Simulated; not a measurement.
**Nudged elastic band run: H3O2**

Input:

```yaml
crystal:
  periodic: [false, false, false]
  atoms:
    - { symbol: H, position_ang: [0.00653, -1.298382, 1.162802] }
    - { symbol: H, position_ang: [0.278446, -1.720648, 1.733267] }
    - { symbol: O, position_ang: [-0.722717, 0.235564, -0.751253] }
    - { symbol: O, position_ang: [0.295275, 1.072752, -0.706823] }
    - { symbol: H, position_ang: [0.142466, 1.710714, -1.437994] }
magnetization:
  spin_polarized: true
  initial_magnetization: 1
basis:
  gaussian: { orbitals: def2-SVP }
hamiltonian:
  xc: r2scan
  dispersion: d4
neb:
  order_check: false
  images: 5
  f_tol: 0.05
  max_iterations: 60
  final_atoms:
    - { symbol: H, position_ang: [-0.10281201, -0.94759137, 0.77122159] }
    - { symbol: H, position_ang: [0.54141934, -0.88243044, 1.17530463] }
    - { symbol: O, position_ang: [-1.03152669, 0.246817, -0.97823819] }
    - { symbol: O, position_ang: [0.04052003, 0.99532604, -0.85408362] }
    - { symbol: H, position_ang: [0.55239932, 0.58787877, -0.1142054] }
  initial_path:
    images:
      - { positions_ang: [[0.00653, -1.298382, 1.162802], [0.278446, -1.720648, 1.733267], [-0.722717, 0.235564, -0.751253], [0.295275, 1.072752, -0.706823], [0.142466, 1.710714, -1.437994]] }
      - { positions_ang: [[-0.03735663, -1.13215307, 0.97574113], [0.3073999, -1.58310342, 1.58075746], [-0.7072518, 0.12646292, -0.60447012], [0.16436055, 1.0918182, -0.60942067], [0.27284797, 1.49697536, -1.34260881]] }
      - { positions_ang: [[-0.08124326, -0.96592413, 0.78868026], [0.33635381, -1.44555883, 1.42824793], [-0.69178659, 0.01736185, -0.45768724], [0.0334461, 1.1108844, -0.51201833], [0.40322994, 1.28323672, -1.24722362]] }
      - { positions_ang: [[-0.12512988, -0.7996952, 0.60161939], [0.36530771, -1.30801425, 1.27573839], [-0.67632139, -0.09173923, -0.31090436], [-0.09746834, 1.1299506, -0.414616], [0.5336119, 1.06949808, -1.15183842]] }
      - { positions_ang: [[-0.11769059, -0.84899392, 0.65815346], [0.42401159, -1.16615298, 1.24226047], [-0.79472315, 0.02111285, -0.53334897], [-0.05147222, 1.08507575, -0.56110521], [0.53987438, 0.90895831, -0.80596075]] }
      - { positions_ang: [[-0.1102513, -0.89829265, 0.71468752], [0.48271547, -1.02429171, 1.20878255], [-0.91312492, 0.13396493, -0.75579358], [-0.00547609, 1.04020089, -0.70759442], [0.54613685, 0.74841854, -0.46008308]] }
      - { positions_ang: [[-0.10281201, -0.94759137, 0.77122159], [0.54141934, -0.88243044, 1.17530463], [-1.03152669, 0.246817, -0.97823819], [0.04052003, 0.99532604, -0.85408362], [0.55239932, 0.58787877, -0.1142054]] }
```

Command:

```bash
$ dft run input.yaml --threads 1 --pin off --max-ram 2048MiB --backend cpu --events-out ev --progress --plain --runs-dir out
```

Output, in part (warnings, iteration lines, the closing report on the highest movable image, with atoms numbered from 0):

```
NEB end point (image 0): max|allowed force component| = 2.478e-2 eV/Å (the criterion of neb.relax_end_points is 1.000e-2)
NEB end point (image 6): max|allowed force component| = 3.048e-2 eV/Å (the criterion of neb.relax_end_points is 1.000e-2)
NEB iter   1: max|band force component| = 4.523e1 eV/Å  barrier→ = 5.8498 eV  barrier← = 5.9113 eV  Δτ_max = 0.1972 Å  (310 SCF iters)
NEB iter   2: max|band force component| = 2.177e0 eV/Å  barrier→ = 0.6496 eV  barrier← = 0.7110 eV  Δτ_max = 0.1885 Å  (193 SCF iters)
NEB iter   3: max|band force component| = 1.490e0 eV/Å  barrier→ = 0.5658 eV  barrier← = 0.6272 eV  Δτ_max = 0.2000 Å  (189 SCF iters)
NEB iter   4: max|band force component| = 9.853e0 eV/Å  barrier→ = 1.1665 eV  barrier← = 1.2280 eV  Δτ_max = 0.0995 Å  (193 SCF iters)
NEB iter   5: max|band force component| = 2.113e0 eV/Å  barrier→ = 0.1634 eV  barrier← = 0.2249 eV  Δτ_max = 0.2000 Å  (186 SCF iters)
NEB iter   6: max|band force component| = 9.046e-1 eV/Å  barrier→ = 0.0577 eV  barrier← = 0.1191 eV  Δτ_max = 0.1108 Å  (179 SCF iters)
NEB iter   7: max|band force component| = 9.921e-1 eV/Å  barrier→ = 0.0280 eV  barrier← = 0.0895 eV  Δτ_max = 0.0544 Å  (171 SCF iters)
NEB iter   8: max|band force component| = 2.800e-1 eV/Å  barrier→ = 0.0226 eV  barrier← = 0.0840 eV  CI = image 2  Δτ_max = 0.1061 Å  (166 SCF iters)
NEB iter   9: max|band force component| = 2.473e-1 eV/Å  barrier→ = 0.0217 eV  barrier← = 0.0831 eV  CI = image 2  Δτ_max = 0.1104 Å  (173 SCF iters)
NEB iter  10: max|band force component| = 7.093e-1 eV/Å  barrier→ = 0.0218 eV  barrier← = 0.0832 eV  CI = image 2  Δτ_max = 0.0541 Å  (174 SCF iters)
NEB iter  11: max|band force component| = 2.631e-1 eV/Å  barrier→ = 0.0217 eV  barrier← = 0.0831 eV  CI = image 2  Δτ_max = 0.1053 Å  (167 SCF iters)
NEB iter  12: max|band force component| = 2.266e0 eV/Å  barrier→ = 0.3503 eV  barrier← = 0.4118 eV  CI = image 4  Δτ_max = 0.0543 Å  (172 SCF iters)
NEB iter  13: max|band force component| = 2.184e0 eV/Å  barrier→ = 0.3274 eV  barrier← = 0.3889 eV  CI = image 4  Δτ_max = 0.1088 Å  (171 SCF iters)
NEB iter  14: max|band force component| = 2.009e0 eV/Å  barrier→ = 0.2342 eV  barrier← = 0.2956 eV  CI = image 4  Δτ_max = 0.1909 Å  (176 SCF iters)
NEB iter  15: max|band force component| = 1.654e0 eV/Å  barrier→ = 0.1255 eV  barrier← = 0.1869 eV  CI = image 4  Δτ_max = 0.2000 Å  (183 SCF iters)
NEB iter  16: max|band force component| = 1.472e0 eV/Å  barrier→ = 0.0458 eV  barrier← = 0.1073 eV  CI = image 4  Δτ_max = 0.2000 Å  (179 SCF iters)
NEB iter  17: max|band force component| = 1.794e0 eV/Å  barrier→ = 0.0176 eV  barrier← = 0.0790 eV  CI = image 1  Δτ_max = 0.1999 Å  (183 SCF iters)
NEB iter  18: max|band force component| = 1.187e0 eV/Å  barrier→ = 0.0220 eV  barrier← = 0.0835 eV  CI = image 1  Δτ_max = 0.1991 Å  (180 SCF iters)
NEB iter  19: max|band force component| = 6.978e-1 eV/Å  barrier→ = 0.0224 eV  barrier← = 0.0838 eV  CI = image 1  Δτ_max = 0.1678 Å  (168 SCF iters)
NEB iter  20: max|band force component| = 3.943e-1 eV/Å  barrier→ = 0.0221 eV  barrier← = 0.0836 eV  CI = image 1  Δτ_max = 0.0386 Å  (176 SCF iters)
NEB iter  21: max|band force component| = 2.777e-1 eV/Å  barrier→ = 0.0217 eV  barrier← = 0.0832 eV  CI = image 1  Δτ_max = 0.0715 Å  (174 SCF iters)
NEB iter  22: max|band force component| = 2.018e-1 eV/Å  barrier→ = 0.0217 eV  barrier← = 0.0831 eV  CI = image 1  Δτ_max = 0.0553 Å  (166 SCF iters)
NEB iter  23: max|band force component| = 8.662e-2 eV/Å  barrier→ = 0.0216 eV  barrier← = 0.0831 eV  CI = image 1  Δτ_max = 0.0148 Å  (169 SCF iters)
NEB iter  24: max|band force component| = 5.503e-2 eV/Å  barrier→ = 0.0216 eV  barrier← = 0.0830 eV  CI = image 1  Δτ_max = 0.0065 Å  (167 SCF iters)
NEB iter  25: max|band force component| = 1.819e-2 eV/Å  barrier→ = 0.0216 eV  barrier← = 0.0830 eV  CI = image 1  Δτ_max = 0.0000 Å  (394 SCF iters)
Total energy: -4132.86478907 eV, -151.8799796420 hartree
Atom 0 at     0.029125    -1.211014     1.084071 Å, force    -0.000573     0.000666    -0.000641 eV/Å
Atom 1 at     0.458449    -1.623493     1.554530 Å, force     0.000619    -0.000658     0.000664 eV/Å
Atom 2 at    -0.942204     0.297736    -0.785829 Å, force    -0.000568    -0.002219    -0.001259 eV/Å
Atom 3 at    -0.147581     1.336271    -0.616715 Å, force     0.001105     0.003793     0.001853 eV/Å
Atom 4 at     0.602210     1.200500    -1.236059 Å, force    -0.000582    -0.001582    -0.000617 eV/Å
Dipole moment:     0.406595     0.122851    -0.237449 e Å
```

It converged. A vibrational analysis at the climbing image gives one clearly imaginary mode, 148i cm⁻¹: a first-order saddle point.

Final band:

| image | path coordinate (Å) | energy (kcal/mol) |
| --- | --- | --- |
| 0 | 0.00 | 0.0 |
| 1 | 0.96 | 0.5 |
| 2 | 1.34 | 0.2 |
| 3 | 1.72 | -0.2 |
| 4 | 2.10 | -0.5 |
| 5 | 2.48 | -1.0 |
| 6 | 2.86 | -1.4 |

Run time: 7.2 min on 1 CPU thread of a shared host.
